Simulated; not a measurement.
Someone proposes this structure and relaxes it. CHO (intended: SMILES [CH]=O), positions of C1 and O2 exchanged.

```xyz
3

C      1.0341    -0.1732    -0.0009
O     -0.0293     0.3379     0.0254
H     -1.0048    -0.1647    -0.0245
```
Charge 0, spin multiplicity 2.

Question: What does the optimisation end at, by PBE-D3(BJ)/def2-TZVP, unrestricted?

Answer: After 8 energy evaluations the energy has fallen by 4.42 kcal/mol and it keeps the bonding that the shown geometry already has, which is not the intended one. The end point (Cs): minimum.

Final geometry:
```xyz
3

C      1.0146    -0.2196    -0.0047
O     -0.0943     0.3990     0.0293
H     -0.9203    -0.1794    -0.0246
```

Another start of this set ends 44.3 kcal/mol lower at this level (the intended structure, SMILES [CH]=O; Cs). At the end point <S²> = 0.75. Bonds are judged by distance (1.2 times the sum of covalent radii, 1.32 for bridging hydrogen, 1.5 where pieces are held stiffly; atoms across a flat four-ring of two O, N, S or halogen bridges, and doubly bridged s-block atoms, are not joined).
